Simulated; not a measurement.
System: furan, C$_{4}$H$_{4}$O, net charge 0, singlet state. SMILES: c1cocc1
Structure (B3LYP-D3(BJ)/def2-TZVP minimum search):
```xyz
9

O      0.0070    -0.0094     1.1564
C      0.0100     1.0912     0.3549
C     -0.0058    -1.0968     0.3372
C     -0.0006     0.7240    -0.9496
C     -0.0110    -0.7085    -0.9611
H      0.0199     2.0414     0.8581
H     -0.0098    -2.0550     0.8251
H     -0.0010     1.3840    -1.8002
H     -0.0209    -1.3546    -1.8223
```
Charge 0, spin multiplicity 1.

Wanted: atomisation energy, in kcal/mol. Conventions: non-relativistic; spin-orbit terms left out; dispersion terms only where a functional's name holds one; six Cartesian d functions in 6-31G* and its kin unless marked 5d; atomisation electronic, to ground-state atoms; UHF or UKS for open shells. First-principles rows: single points at B3LYP-D3(BJ) geometries.

```csv
species,coefficient,"E at B3LYP/6-31G*, Eh","E at PBE0/def2-TZVPD, Eh"
c1ccoc1,-1,-230.02043,-229.84646
C atom,+4,-37.84628,-37.80543
H atom,+4,-0.50027,-0.50104
O atom,+1,-75.06062,-75.01925
```

 1 Eh = 627.5095 kcal/mol.

**Question.** Compute it at each level from the table.

**Answer.** 
- B3LYP/6-31G*: the sum of coefficient times E is 1.57361 Eh, or 987.46 kcal/mol. Result: 987.5 kcal/mol.
- PBE0/def2-TZVPD: the sum of coefficient times E is 1.60133 Eh, or 1004.85 kcal/mol. Result: 1004.8 kcal/mol.
